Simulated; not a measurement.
The gradient vanishes at this geometry of CHO.

```xyz
3

C     -0.0180     0.3616     0.0274
O      1.0328    -0.1794    -0.0014
H     -1.0148    -0.1821    -0.0259
```
Charge 0, spin multiplicity 2.

Is this stationary point a minimum or a saddle point for PBE-D3(BJ)/def2-TZVP, unrestricted? Give the evidence from the Hessian.

Minimum. Modes (cm⁻¹): 1071, 1871, 2557. The finite-difference Hessian keeps the D3 coordination weights fixed. At this point <S²> = 0.75.
